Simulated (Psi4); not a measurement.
# SiH4O2 (Si(OH)2H2) at B3LYP/def2-TZVPD (density fitting with cc-pvdz-jkfit, sweep point 2)

What is the vertical electron affinity of SiH4O2 (Si(OH)2H2) at B3LYP/def2-TZVPD (density fitting with cc-pvdz-jkfit, sweep point 2)? 

Program for the calculation: Psi4 1.11.

6 further runs of the same task are left out: 4 that didn't finish, 2 set aside as unsound or not needed.

### Step 1. Starting point

The species is SiH4O2 (7 atoms), meant as a singlet with charge 0. SMILES: `[H][Si]([H])(O)O`. Geometry: relaxed at GFN2-xTB. This is one conformer, not always the lowest.

Bond lengths: Si1–O2 1.634 Å, Si1–O4 1.617 Å, O2–H3 0.951 Å, O4–H5 0.954 Å, Si1–H6 1.456 Å, Si1–H7 1.462 Å. Angles: O2–Si1–O4 105.5°, Si1–O2–H3 120.5°, O2–Si1–H6 111.7°, O2–Si1–H7 109.2°, O4–Si1–H6 106.2°, O4–Si1–H7 110.7°, Si1–O4–H5 119.4°, H6–Si1–H7 113.2°.

### Step 2. The energy at B3LYP/def2-TZVPD (density fitting with cc-pvdz-jkfit, sweep point 2)

The input, input.in:

```
memory 1.6 GB

molecule mol {
  0 1
  Si    -0.47668341     0.12033776    -0.65492238
  O     -0.37361775     0.08407392     2.43067913
  H     -1.88165699     0.24008970     3.39502526
  O      2.42674849    -0.13768545    -1.57193088
  H      3.65408782    -0.81995217    -0.44261165
  H     -1.37339626     2.53727858    -1.61577253
  H     -1.97548190    -2.02414234    -1.54046694
  units au
  symmetry c1
}

set reference rks
set puream true
set scf_type df
set dft_radial_points 99
set dft_spherical_points 590
set df_basis_scf cc-pvdz-jkfit

energy("b3lyp/def2-TZVPD")
print_variables()
```

Run with:

```sh
psi4 -i input.in -o input.out -n 1
```

input.out:

```text
[...]
  Running in c1 symmetry.
[...]
  Nuclear repulsion =  122.218765949476975
[...]
  Multiplicity = 1
[...]
  Nalpha       = 17
  Nbeta        = 17
[...]
    Number of basis functions: 159
[...]
   @DF-RKS iter   1:  -442.17574752781223   -1.74093e-01   6.55410e-03 DIIS/ADIIS
[...]
   @DF-RKS iter   8:  -442.54241632306474   -1.58510e-07   5.38343e-07 DIIS
[...]
    Orbital Energies [Eh]
    ---------------------
    Doubly Occupied:
       1A    -66.133965     2A    -19.136643     3A    -19.129552
       4A     -5.292705     5A     -3.652400     6A     -3.650904
       7A     -3.649250     8A     -1.027795     9A     -1.004375
      10A     -0.589723    11A     -0.535991    12A     -0.449812
      13A     -0.407721    14A     -0.376864    15A     -0.362341
      16A     -0.342059    17A     -0.304490
[...]
  @DF-RKS Final Energy:  -442.54241632306474
   => Energetics <=
    Nuclear Repulsion Energy =            122.2187659494769747
    One-Electron Energy =                -854.4742570179043923
    Two-Electron Energy =                 321.8181552180711833
    DFT Exchange-Correlation Energy =     -32.1050804727085008
    Empirical Dispersion Energy =           0.0000000000000000
    VV10 Nonlocal Energy =                  0.0000000000000000
    Total Energy =                       -442.5424163230647423
[...]
 Multipole Moments:
 ------------------------------------------------------------------------------------
     Multipole            Electronic (a.u.)      Nuclear  (a.u.)        Total (a.u.)
 ------------------------------------------------------------------------------------
 L = 1.  Multiply by 2.5417464519 to convert [e a0] to [Debye]
 Dipole X            :          0.9529508           -1.3424591           -0.3895084
 Dipole Y            :         -0.0282248           -0.1081995           -0.1364242
 Dipole Z            :          0.4509024            0.0433563            0.4942588
 Magnitude           :                                                    0.6439100
[...]
```

Run time: 31 s. Hardware: 1 thread of Intel Xeon Platinum 8488C (Sapphire Rapids), shared host; peak memory 1.1 GiB.

### Step 3. The doublet anion at the same level

The input, job.inp:

```
memory 1600 mb

molecule {
  -1 2
  Si    -0.47668341     0.12033776    -0.65492238
  O     -0.37361775     0.08407392     2.43067913
  H     -1.88165699     0.24008970     3.39502526
  O      2.42674849    -0.13768545    -1.57193088
  H      3.65408782    -0.81995217    -0.44261165
  H     -1.37339626     2.53727858    -1.61577253
  H     -1.97548190    -2.02414234    -1.54046694
  units bohr
  symmetry c1
}

set {
  reference            uks
  puream               true
  scf_type             df
  dft_radial_points    99
  dft_spherical_points 590
  df_basis_scf         cc-pvdz-jkfit
  maxiter              150
}

energy("b3lyp/def2-TZVPD")
```

Run with:

```sh
psi4 job.inp job.out -n 1
```

job.out:

```text
[...]
  Running in c1 symmetry.
[...]
  Nuclear repulsion =  122.218765949476975
[...]
  Multiplicity = 2
[...]
  Nalpha       = 18
  Nbeta        = 17
[...]
    Number of basis functions: 159
[...]
   @DF-UKS iter   1:  -441.96687802566902    3.47763e-02   7.14564e-03 DIIS/ADIIS
[...]
   @DF-UKS iter  10:  -442.51536389458511   -5.29039e-07   9.00288e-07 DIIS
[...]
   @S^2 Observed:                7.501091542E-01
[...]
    Orbital Energies [Eh]
    ---------------------
    Alpha Occupied:
       1A    -65.987677     2A    -18.985775     3A    -18.975926
       4A     -5.146369     5A     -3.505867     6A     -3.504588
       7A     -3.503231     8A     -0.877250     9A     -0.850666
      10A     -0.441140    11A     -0.383009    12A     -0.303546
      13A     -0.262016    14A     -0.231983    15A     -0.209661
      16A     -0.191429    17A     -0.159348    18A      0.065659
    Alpha Virtual:
      19A      0.100579    20A      0.126616    21A      0.146698
      22A      0.148480    23A      0.158398    24A      0.169997
      25A      0.187631    26A      0.194961    27A      0.200879
[...]
  @DF-UKS Final Energy:  -442.51536389458511
   => Energetics <=
    Nuclear Repulsion Energy =            122.2187659494769747
    One-Electron Energy =                -859.4963230893847594
    Two-Electron Energy =                 326.9480027204538146
    DFT Exchange-Correlation Energy =     -32.1858094751311228
    Empirical Dispersion Energy =           0.0000000000000000
    VV10 Nonlocal Energy =                  0.0000000000000000
    Total Energy =                       -442.5153638945851071
[...]
 Multipole Moments:
 ------------------------------------------------------------------------------------
     Multipole            Electronic (a.u.)      Nuclear  (a.u.)        Total (a.u.)
 ------------------------------------------------------------------------------------
 L = 1.  Multiply by 2.5417464519 to convert [e a0] to [Debye]
 Dipole X            :          1.4315993           -1.3424591            0.0891402
 Dipole Y            :          0.3048103           -0.1081995            0.1966108
 Dipole Z            :         -1.5483044            0.0433563           -1.5049481
 Magnitude           :                                                    1.5203521
[...]
```

Run time: 57 s. Hardware: 1 thread of Intel Xeon Platinum 8488C (Sapphire Rapids), shared host; peak memory 1.1 GiB.

### Step 4. What came out

At B3LYP/def2-TZVPD (density fitting with cc-pvdz-jkfit, sweep point 2):

| quantity | value |
| --- | --- |
| singlet SiH4O2: total energy | -442.54242 Eh |
| singlet SiH4O2: dipole moment | 1.64 D |
| singlet SiH4O2: HOMO energy | -8.29 eV |
| singlet SiH4O2: LUMO energy | -0.36 eV |
| singlet SiH4O2: HOMO–LUMO gap | 7.93 eV |
| doublet anion: total energy | -442.51536 Eh |
| doublet anion: HOMO energy (highest over α and β) | 1.79 eV |
| doublet anion: LUMO energy (lowest over α and β) | 2.73 eV |
| doublet anion: ⟨S²⟩ | 0.750 |
| vertical electron affinity (to the doublet anion) | -0.736 eV |

In words: The anion lies 0.74 eV (17.0 kcal/mol) above the neutral: the electron isn't bound at this level, and such a value depends on the basis. The HOMO (doublet anion) lies at positive energy, 1.79 eV; only total energies tell whether the electron is bound.
